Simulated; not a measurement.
Data:

LuBrO:
```cif
data_Br2Lu2O2
_chemical_formula_sum 'Lu2 Br2 O2'
_space_group_name_H-M_alt 'P 1'
_space_group_IT_number 1
_cell_length_a 3.75757
_cell_length_b 3.75757
_cell_length_c 8.29155
_cell_angle_alpha 90.000
_cell_angle_beta 90.000
_cell_angle_gamma 90.000
loop_
_space_group_symop_operation_xyz
  'x, y, z'
loop_
_atom_site_label
_atom_site_type_symbol
_atom_site_fract_x
_atom_site_fract_y
_atom_site_fract_z
_atom_site_occupancy
Lu1 Lu 0.00000 0.50000 0.36529 1
Lu2 Lu 0.50000 0.00000 0.63471 1
Br1 Br 0.50000 0.00000 0.16734 1
Br2 Br 0.00000 0.50000 0.83266 1
O1 O 0.00000 0.00000 0.50000 1
O2 O 0.50000 0.50000 0.50000 1
```

This is the PBE+D3(BJ)-relaxed structure.

Task: All from PBE+D3(BJ) (plane waves, PAW), unless another level is named. Estimate the gap with spin–orbit coupling.

Result: 4.05 eV.

Task: Give the hole effective mass.

Result: 0.36, 2.6, 2.6 mₑ (principal values).

Task: Predict the hole effective mass with spin–orbit coupling.

Result: 0.43, 1.3, 1.3 mₑ (principal values).

Task: What about the HSE06 gap on the PBE+D3(BJ) cell?

Result: 5.47 eV.

Space group P4/nmm. A phase with this formula and space group has been measured at room temperature (as given in COD 2214421: Acta Crystallographica Section E 63, i156 (2007)). The PBE+D3(BJ) relaxation kept the symmetry of its start; of distortions, only those at the zone centre were tested. Scalar-relativistic: spin–orbit coupling is off unless named, which matters more the heavier the elements.

Potentials: the later of the program's two PAW sets.
